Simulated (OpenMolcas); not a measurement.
# HCl (hydrogen chloride): levels of theory compared

We compute a comparison of 3 runs (M06-2X/6-31G, ACPF/6-31G, CISD/6-31G) of HCl (hydrogen chloride). 

The results are computed with OpenMolcas 26.06.

## 1. The molecule

The species is HCl (2 atoms), meant as a singlet with charge 0. SMILES: `Cl`. The Cl1–H2 distance was set to 1.599 Å, away from the relaxed value.

Bond lengths: Cl1–H2 1.599 Å.

## 2. A single-point energy at M06-2X/6-31G (run 1)

run.input reads:

```
* ClH Kohn-Sham DFT

&GATEWAY
  BasLib = $CurrDir
  Coord
  2
  angstrom
  Cl       0.819009      -0.267753       0.421205
  H       -0.546000       0.178500      -0.280800
  Basis = 6-31G
  Group = NoSym

&SEWARD
  GridInput
  Grid=UltraFine
  End of Grid

&SCF
  KSDFT = M062X
  Thresholds = 1e-10 1e-07 1e-07 1e-05
  PrOrbitals = 1 1
```

The basis set 6-31G is read from a file made from the Basis Set Exchange's data (not shown).

Launch:

```sh
$ export MOLCAS_MEM=1860
$ pymolcas run.input > run.log
```

What it wrote:

```text
--- Start Module: gateway ---
[...]
--- Stop Module: gateway /rc=_RC_ALL_IS_WELL_ ---
--- Start Module: seward ---
[...]
      Basis functions           15
--- Stop Module: seward /rc=_RC_ALL_IS_WELL_ ---
--- Start Module: scf ---
[...]
       Convergence after  12 Iterations
[...]
::    Total KS-DFT energy                            -460.7091694812
[...]
      Total spin, S                                     0.0000000000
[...]
      Total electronic charge=   18.000000
      Total            charge=   -0.000000
[...]
      Dipole Moment (debye):
      Origin of the operator (angstrom)=    0.7808   -0.2553    0.4015
                   X= -1.6277E+00               Y=  5.3214E-01               Z= -8.3711E-01           Total=  1.9061E+00
      Quadrupole Moment (debye*angstrom):
[...]
--- Stop Module: scf /rc=_RC_ALL_IS_WELL_ ---
[...]
```

Wall time 3.3 s (1 thread of Arm Neoverse V1, shared host); peak memory 0.37 GiB.

## 3. The energy at ACPF/6-31G (run 2)

run.input reads:

```
* ClH ACPF

&GATEWAY
  BasLib=$CurrDir
  Coord
  2
  angstrom
  Cl       0.819009      -0.267753       0.421205
  H       -0.546000       0.178500      -0.280800
  Basis=6-31G
  Group=NoSym

&SEWARD

&SCF
  Thresholds=1e-10 1e-07 1e-07 1e-05
  PrOrbitals=1 1

&MOTRA
  Frozen=5

&GUGA
  Electrons=8
  Spin=1
  Inactive=4
  Active=0
  CIAll=1

&CPF
  ACPF
```

The basis set 6-31G is read from a file made from the Basis Set Exchange's data (not shown).

Launch:

```sh
$ export MOLCAS_MEM=1860
$ pymolcas run.input > run.log
```

What it wrote:

```text
--- Start Module: gateway ---
[...]
--- Stop Module: gateway /rc=_RC_ALL_IS_WELL_ ---
[...]
      Basis functions           15
[...]
       Convergence after   9 Iterations
[...]
::    Total SCF energy                               -460.0060702131
[...]
      Total spin, S                                     0.0000000000
[...]
      *** WARNING: Default frozen orbitals is overwritten by user input.
      *** Default values:   5
[...]
--- Start Module: guga ---
[...]
--- Stop Module: guga /rc=_RC_ALL_IS_WELL_ ---
--- Start Module: cpf ---
[...]
      Active orbitals                            0       0
[...]
      Spin quantum number                      0.0
[...]
     FINAL ACPF ENERGY        -460.07543995
     FINAL CORRELATION ENERGY   -0.06936974  REFERENCE ENERGY    -460.00607021
[...]
      Title:  ACPF natural orbitals
[...]
      Total electronic charge=   18.000000
      Total            charge=    0.000000
[...]
      Dipole Moment (debye):
      Origin of the operator (angstrom)=    0.7808   -0.2553    0.4015
                   X= -1.3331E+00               Y=  4.3582E-01               Z= -6.8558E-01           Total=  1.5611E+00
      Quadrupole Moment (debye*angstrom):
[...]
--- Stop Module: cpf /rc=_RC_ALL_IS_WELL_ ---
[...]
```

Run time: 1.7 s. Hardware: 1 thread of Arm Neoverse V1, shared host; peak memory 0.37 GiB.

## 4. A single-point energy at CISD/6-31G (run 3)

run.inp reads:

```
* ClH CISD
&gateway
baslib=$CurrDir
coord
2
angstrom
Cl       0.819009      -0.267753       0.421205
H       -0.546000       0.178500      -0.280800
basis=6-31G
group=NoSym
&seward
&scf
thresholds=1e-10 1e-07 1e-07 1e-05
prorbitals=1 1
&motra
frozen=5
&guga
electrons=8
spin=1
inactive=4
active=0
ciall=1
&cpf
sdci
```

The basis set 6-31G is read from a file made from the Basis Set Exchange's data (not shown).

Launch:

```sh
$ export MOLCAS_MEM=1860
$ pymolcas run.inp > run.log
```

What it wrote:

```text
--- Start Module: gateway ---
[...]
--- Stop Module: gateway /rc=_RC_ALL_IS_WELL_ ---
[...]
      Basis functions           15
[...]
       Convergence after   9 Iterations
[...]
::    Total SCF energy                               -460.0060702131
[...]
      Total spin, S                                     0.0000000000
[...]
      *** WARNING: Default frozen orbitals is overwritten by user input.
      *** Default values:   5
[...]
--- Start Module: guga ---
[...]
--- Stop Module: guga /rc=_RC_ALL_IS_WELL_ ---
--- Start Module: cpf ---
[...]
      Active orbitals                            0       0
[...]
      Spin quantum number                      0.0
[...]
     FINAL CI ENERGY          -460.07285056
     FINAL CORRELATION ENERGY   -0.06678035  REFERENCE ENERGY    -460.00607021
[...]
     REL. CI ENERGY           -460.07285056
[...]
      Total electronic charge=   18.000000
      Total            charge=    0.000000
[...]
      Dipole Moment (debye):
      Origin of the operator (angstrom)=    0.7808   -0.2553    0.4015
                   X= -1.3982E+00               Y=  4.5709E-01               Z= -7.1906E-01           Total=  1.6373E+00
      Quadrupole Moment (debye*angstrom):
[...]
--- Stop Module: cpf /rc=_RC_ALL_IS_WELL_ ---
[...]
```

Wall time 1.7 s (1 thread of Arm Neoverse V1, shared host); peak memory 0.37 GiB.

## 5. All runs side by side

```tsv
run	level	integration grid	frozen core orbitals	energy (Eh)	dipole moment (D) of the reference	HOMO energy (eV)	LUMO energy (eV)	wall time
1	M06-2X/6-31G	UltraFine	–	-460.709169	1.91	-10.65	-1.24	3.3 s
2	ACPF/6-31G	–	5	-460.075440	2.00	-12.90	1.46	1.7 s
3	CISD/6-31G	–	5	-460.072851	2.00	-12.90	1.46	1.7 s
```

## 6. What came out

| quantity | value |
| --- | --- |
| run 3: total energy | -460.07285 Eh |
| run 3: dipole moment (mean-field density) | 2.00 D |
| run 3: HOMO energy (Hartree–Fock orbitals) | -12.90 eV |
| run 3: LUMO energy (Hartree–Fock orbitals) | 1.46 eV |
| run 3: HOMO–LUMO gap (Hartree–Fock orbitals) | 14.36 eV |
| run 3: correlation energy (5 core orbitals frozen) | -66.8 mEh |

All runs together took 6.8 s, the longest 3.3 s.
